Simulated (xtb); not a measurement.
xtb input (GFN1-xTB):

```bash
xtb mol.xyz --gfn 1 --sp --chrg 0 --uhf 1
```
mol.xyz:
```
5

C     -0.00304735     0.42791482    -0.00613070
C      1.20001360    -0.09023937     0.00044276
F     -1.17652991    -0.15679382     0.00308106
H      1.34031919    -1.16762619     0.01578439
H      2.06665249     0.55271791    -0.00938634
```

End of the output:

```
         :::::::::::::::::::::::::::::::::::::::::::::::::::::
         ::                     SUMMARY                     ::
         :::::::::::::::::::::::::::::::::::::::::::::::::::::
         :: total energy             -10.311275867406 Eh    ::
         :: gradient norm              0.017405318086 Eh/a0 ::
         :: HOMO-LUMO gap              3.801221961229 eV    ::
         ::.................................................::
         :: SCC energy               -10.410745442412 Eh    ::
         :: -> electrostatic           0.009597575589 Eh    ::
         :: repulsion energy           0.100219866753 Eh    ::
         :: dispersion energy         -0.000750291747 Eh    ::
         :: halogen bond corr.         0.000000000000 Eh    ::
         :: add. restraining           0.000000000000 Eh    ::
         :: total charge              -0.000000000000 e     ::
         :::::::::::::::::::::::::::::::::::::::::::::::::::::

           -------------------------------------------------
          |                Property Printout                |
           -------------------------------------------------

    * Orbital Energies and Occupations

         #    Occupation            Energy/Eh            Energy/eV
      -------------------------------------------------------------
         1        2.0000           -0.8799624             -23.9450
         2        2.0000           -0.6635347             -18.0557
         3        2.0000           -0.6268223             -17.0567
         4        2.0000           -0.5903138             -16.0633
         5        2.0000           -0.5891907             -16.0327
         6        2.0000           -0.5646154             -15.3640
         7        2.0000           -0.5353542             -14.5677
         8        2.0000           -0.4499764             -12.2445
         9        1.0000           -0.3790105             -10.3134 (HOMO)
        10                         -0.2393182              -6.5122 (LUMO)
        11                         -0.1214309              -3.3043
        12                         -0.0781078              -2.1254
        13                          0.0351199               0.9557
        14                          0.2925827               7.9616
        15                          0.4051224              11.0239
        16                          0.6099203              16.5968
      -------------------------------------------------------------
Note: The following floating-point exceptions are signalling: IEEE_DENORMAL
normal termination of xtb
                  HL-Gap            0.1396923 Eh            3.8012 eV
             Fermi-level           -0.3618289 Eh           -9.8459 eV

  Mulliken/CM5 charges         n(s)   n(p)   n(d)
     1C     0.19229  0.20417   1.155  2.653  0.000
     2C    -0.12875 -0.22457   1.040  3.089  0.000
     3F    -0.18958 -0.21216   1.826  5.363  0.000
     4H     0.07507  0.12813   0.925  0.000  0.000
     5H     0.05097  0.10442   0.949  0.000  0.000

Wiberg/Mayer (AO) data.
largest (>0.10) Wiberg bond orders for each atom

 ---------------------------------------------------------------------------
     #   Z sym  total        # sym  WBO       # sym  WBO       # sym  WBO
 ---------------------------------------------------------------------------
     1   6 C    3.181 --     2 C    2.000     3 F    1.094
     2   6 C    3.975 --     1 C    2.000     5 H    0.966     4 H    0.916
     3   9 F    1.215 --     1 C    1.094
     4   1 H    0.992 --     2 C    0.916
     5   1 H    1.015 --     2 C    0.966
 ---------------------------------------------------------------------------

Topologies differ in total number of bonds
Writing topology from bond orders to xtbtopo.mol

 dipole moment from electron density (au)
     X       Y       Z
   0.4897  -0.0555   0.0004  total (Debye):    1.253

           -------------------------------------------------
          | TOTAL ENERGY              -10.311275867406 Eh   |
          | GRADIENT NORM               0.017405318086 Eh/α |
          | HOMO-LUMO GAP               3.801221961229 eV   |
           -------------------------------------------------

------------------------------------------------------------------------
------------------------------------------------------------------------
 total:
 SCF:
```
